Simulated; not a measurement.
Chalcopyrite CdSnP2 was calculated with LDA (PAW).

Numerical settings: plane-wave cutoff 520 eV, 8×8×8 k mesh, Fermi–Dirac smearing 0.01 eV, scalar-relativistic PAW data made under PBE.

Shape and atoms are relaxed at each volume.

Pressure at four volumes; x = ln(V/24.373 Å³). One pressure is withheld.

| V (Å³/atom) | x | P (GPa) |
|---|---|---|
| 23.398 | -0.0408 | ? |
| 23.885 | -0.0202 | 1.48 |
| 24.373 | 0.0000 | 0.00 |
| 25.348 | 0.0392 | -2.50 |

Task: Pass a parabola P(x) through the three rows shown, estimate the bulk modulus and its pressure derivative near zero pressure, and predict the withheld pressure.

Result: Slopes between the rows: (0.00 − (1.48))/(0.0000 − (-0.0202)) = -73.27 and (-2.50 − (0.00))/(0.0392 − (0.0000)) = -63.78 GPa. Their difference over the span 0.0594 is c = 9.49/0.0594 = 159.8 GPa, so P(x) = 1.48 + (-73.27)(x − (-0.0202)) + 159.8 (x − (-0.0202))(x − (0.0000)). At the middle row B = −dP/dx = −[-73.27 + 159.8 × 0.0202] = 70.0 GPa, and B′ = dB/dP = 2c/B = 4.6. At x = -0.0408 the parabola gives 3.12 GPa; the run gives 3.13 GPa. The Birch–Murnaghan fit to the energies at all volumes has B0 = 69.8 GPa and B′ = 4.7.

Note: the relaxation could not lower the start's symmetry, so the cell can be a saddle point above a distorted one; the bulk modulus comes from volumes at which shape and atoms were relaxed.

Spin–orbit coupling is not included.

The program is a first-principles code.
